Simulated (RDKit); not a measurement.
# C2HCl2S− (SMILES [S-]C=C(Cl)Cl) at 3 levels

Wanted: a comparison of 3 runs (MMFF94, UFF, extended Hückel) of C2HCl2S−. 

The results are computed with RDKit 2026.09.1.

1 further run of the same task is left out (set aside as unsound or not needed).

### 1 Starting point

C2HCl2S−: 6 atoms, total charge -1, spin state singlet. As SMILES, `[S-]C=C(Cl)Cl`. The shape is that of a GFN2-xTB optimisation.

Bond lengths: S1–C2 1.687 Å, C2–C3 1.343 Å, C3–Cl4 1.728 Å, C3–Cl5 1.752 Å, C2–H6 1.088 Å. Angles: S1–C2–C3 126.9°, C2–C3–Cl4 125.5°, C2–C3–Cl5 121.3°, Cl4–C3–Cl5 113.1°, S1–C2–H6 117.1°, C3–C2–H6 116.0°.

### 2 The energy at MMFF94 (run 1)

mol.sdf

```

     RDKit          3D

  6  5  0  0  0  0  0  0  0  0999 V2000
   -0.2858   -1.7992    1.2071 S   0  0  0  0  0  0  0  0  0  0  0  0
    0.1753   -0.2676    0.6720 C   0  0  0  0  0  0  0  0  0  0  0  0
   -0.0996    0.2863   -0.5206 C   0  0  0  0  0  0  0  0  0  0  0  0
   -1.0016   -0.4611   -1.7911 Cl  0  0  0  0  0  0  0  0  0  0  0  0
    0.4547    1.8978   -0.9260 Cl  0  0  0  0  0  0  0  0  0  0  0  0
    0.7570    0.3437    1.3587 H   0  0  0  0  0  0  0  0  0  0  0  0
  2  1  1  0
  3  2  2  0
  4  3  1  0
  5  3  1  0
  6  2  1  0
M  CHG  1   1  -1
M  END
$$$$
```

job.py

```python
# MMFF94 energy with RDKit
import json
import numpy as np
from rdkit import Chem
from rdkit.Chem import AllChem

molecule = Chem.MolFromMolFile("mol.sdf", removeHs=False)
symbols = [a.GetSymbol() for a in molecule.GetAtoms()]
start = molecule.GetConformer().GetPositions().copy()

props = AllChem.MMFFGetMoleculeProperties(molecule, mmffVariant="MMFF94")
ff = AllChem.MMFFGetMoleculeForceField(molecule, props)
e = ff.CalcEnergy()
g = np.array(ff.CalcGrad()).reshape(-1, 3)
print(f"MMFF94 energy {e:.5f} kcal/mol, gradient norm {np.linalg.norm(g):.4f} kcal/mol/angstrom")
print("atom  type  charge   gradient")
for i, a in enumerate(symbols):
    print(f"{a:<2}{i + 1:<3} {props.GetMMFFAtomType(i):4d} {props.GetMMFFPartialCharge(i):8.4f}  " + " ".join(f"{c:9.4f}" for c in g[i]))
names = ["Bond", "Angle", "StretchBend", "Oop", "Torsion", "VdW", "Ele"]
terms = []
for name in names:
    for other in names:
        getattr(props, f"SetMMFF{other}Term")(other == name)
    terms.append(AllChem.MMFFGetMoleculeForceField(molecule, props).CalcEnergy())
    print(f"{name:<12} {terms[-1]:11.5f} kcal/mol")
json.dump(dict(symbols=symbols, start=start.tolist(), energy=e, gradient=g.tolist(), charges_other=[props.GetMMFFPartialCharge(i) for i in range(len(symbols))], atom_types=[str(props.GetMMFFAtomType(i)) for i in range(len(symbols))], energy_term_names=names, energy_terms=terms), open("results.json", "w"))
```

Run with:

```
python job.py
```

Standard output:

```text
MMFF94 energy 21.31074 kcal/mol, gradient norm 54.8793 kcal/mol/angstrom
atom  type  charge   gradient
S 1     72  -0.9500     0.4405   27.2982  -27.1091
C 2      2  -0.2000     4.1106  -13.2488   22.8979
C 3      2   0.2800    -6.4244  -23.5190    9.6703
Cl4     12  -0.1400     3.5673    4.2864    3.6700
Cl5     12  -0.1400    -2.0349    3.2088   -7.8884
H 6      5   0.1500     0.3409    1.9744   -1.2407
Bond             0.38266 kcal/mol
Angle            2.98682 kcal/mol
StretchBend     -0.06068 kcal/mol
Oop              0.00000 kcal/mol
Torsion          0.00000 kcal/mol
VdW              3.97449 kcal/mol
Ele             14.02744 kcal/mol
```

Run time: 0.22 s. Hardware: 1 thread of Arm Neoverse V1, shared host.

### 3 The energy at UFF (run 2)

mol.sdf is that of step 2.

run.py

```python
import json
import numpy as np
from rdkit import Chem
from rdkit.Chem import AllChem

mol = Chem.MolFromMolFile("mol.sdf", removeHs=False)
symbols = [a.GetSymbol() for a in mol.GetAtoms()]
start = mol.GetConformer().GetPositions().copy()

ff = AllChem.UFFGetMoleculeForceField(mol)
e = ff.CalcEnergy()
g = np.array(ff.CalcGrad()).reshape(-1, 3)
print(f"UFF energy {e:.5f} kcal/mol, gradient norm {np.linalg.norm(g):.4f} kcal/mol/angstrom")
json.dump(dict(symbols=symbols, start=start.tolist(), energy=e, gradient=g.tolist()), open("results.json", "w"))
```

Run with:

```
python run.py
```

Standard output:

```text
UFF energy 8.76724 kcal/mol, gradient norm 122.2612 kcal/mol/angstrom
```

Wall time 0.22 s (1 thread of Arm Neoverse V1, shared host).

### 4 The charge distribution at extended Hückel (run 3)

mol.xyz

```xyz
6

S     -0.285810    -1.799170     1.207100
C      0.175270    -0.267560     0.671950
C     -0.099620     0.286290    -0.520580
Cl    -1.001640    -0.461070    -1.791130
Cl     0.454740     1.897830    -0.926030
H      0.757050     0.343670     1.358690
```

ff.py

```python
# eht eht with RDKit
import json
import numpy as np
from rdkit import Chem
from rdkit.Chem import AllChem
from rdkit.Chem import rdDetermineBonds
from rdkit.Chem import rdEHTTools

molecule = Chem.MolFromXYZFile("mol.xyz")
symbols = [a.GetSymbol() for a in molecule.GetAtoms()]
start = molecule.GetConformer().GetPositions().copy()

molecule.GetAtomWithIdx(0).SetFormalCharge(-1)  # sets the electron count
ok, res = rdEHTTools.RunMol(molecule, keepOverlapAndHamiltonianMatrices=True)
if not ok:
    raise RuntimeError("the extended Hueckel run failed")
eps = np.array(res.GetOrbitalEnergies())
nel = res.numElectrons
homo = (nel + 1) // 2 - 1
print(f"{res.numOrbitals} orbitals, {nel} valence electrons, sum of one-electron energies {res.totalEnergy:.4f} eV")
for i in range(max(0, homo - 8), min(len(eps), homo + 4)):
    print(f"{i + 1:4d} {eps[i]:10.4f} eV", "(HOMO)" if i == homo else "(LUMO)" if i == homo + 1 else "")
q = np.array(res.GetAtomicCharges())
print("Mulliken charges:", " ".join(f"{a}{i + 1}={c:+.3f}" for i, (a, c) in enumerate(zip(symbols, q))))
op = res.GetReducedOverlapPopulationMatrix()
pairs = [(k, i, op[i * (i + 1) // 2 + k]) for i in range(len(symbols)) for k in range(i) if abs(op[i * (i + 1) // 2 + k]) > 0.1]
print("reduced overlap populations above 0.1")
for k, i, p in pairs:
    print(f"  {symbols[k]}{k + 1}-{symbols[i]}{i + 1} {p:7.3f}")
json.dump(dict(symbols=symbols, start=start.tolist(), energy=res.totalEnergy * 23.060548, homo=eps[homo], lumo=eps[homo + 1] if homo + 1 < len(eps) else None, orbital_energies=eps.round(4).tolist(), charges_mulliken=q.tolist(), bond_orders=[[k + 1, i + 1, round(p, 4)] for k, i, p in pairs], nel=nel), open("results.json", "w"))
```

Run with:

```
python ff.py
```

Standard output:

```text
21 orbitals, 30 valence electrons, sum of one-electron energies -505.0894 eV
   7   -15.5386 eV
   8   -14.9400 eV
   9   -13.8225 eV
  10   -13.7336 eV
  11   -12.7694 eV
  12   -12.7027 eV
  13   -12.4937 eV
  14   -10.6022 eV
  15   -10.2173 eV (HOMO)
  16    -6.4719 eV (LUMO)
  17     3.5476 eV
  18     8.9020 eV
Mulliken charges: S1=-0.796 C2=-0.329 C3=+0.371 Cl4=-0.119 Cl5=-0.144 H6=+0.018
reduced overlap populations above 0.1
  S1-C2   0.786
  S1-C3  -0.110
  C2-C3   1.255
  C2-Cl4  -0.121
  C3-Cl4   0.723
  C2-Cl5  -0.121
  C3-Cl5   0.695
  Cl4-Cl5  -0.156
  C2-H6   0.795
```

Run time: 0.22 s. Hardware: 1 thread of Arm Neoverse V1, shared host.

Atomic charges (e):

| atom | Mulliken |
| --- | --- |
| S1 | -0.796 |
| C2 | -0.329 |
| C3 | +0.371 |
| Cl4 | -0.119 |
| Cl5 | -0.144 |
| H6 | +0.018 |

### 5 All runs side by side

| run | level | task | energy (Eh) | largest force (eV/Å) | wall time |
| --- | --- | --- | --- | --- | --- |
| 1 | MMFF94 | energy | 0.033961 | 1.668 | 0.22 s |
| 2 | UFF | energy | 0.013971 | 4.180 | 0.22 s |
| 3 | extended Hückel | properties | -18.561691 | – | 0.22 s |

### 6 Summary of results

| quantity | value |
| --- | --- |
| run 3: sum of orbital energies | -18.56169 Eh |
| run 3: HOMO energy | -10.22 eV |
| run 3: LUMO energy | -6.47 eV |
| run 3: HOMO–LUMO gap | 3.75 eV |

What this shows: Force-field and semi-empirical energies have zeros of their own, so their totals don't compare. All runs together took 0.66 s, the longest 0.22 s.
